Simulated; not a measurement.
Input file:

```yaml
crystal:
  periodic: [false, false, false]
  atoms:
    - {symbol: N, position_ang: [0.000000, 0.000000, 0.000000]}
    - {symbol: S, position_ang: [0.000000, 0.000000, 1.422600]}
basis:
  gaussian: {orbitals: cc-pVDZ}
total_charge: 1
magnetization: {spin_polarized: false, initial_magnetization: 1}
correlation: {method: ccsdt_q_b, electrons: valence}
output: {forces: true}
```

```sh
$ dft run in.yaml --threads 1 --pin off --events-out ev --progress --plain --max-ram 2393MiB
```

Q: What does the program do with this input?

A: Refused. The input was made wrong on purpose (multiplicity of wrong parity), so the run isn't a sound calculation of what was asked.
```
Error: a molecule whose nuclei and cores have a total charge of 23 cannot have a net charge of 1 together with 1 unpaired electrons
```

Time and hardware: the calculation behind this (2 atoms in its input) lasted 0.03 s of wall time on one thread of Arm Neoverse V2. The host was shared with other jobs. The program was a development build.
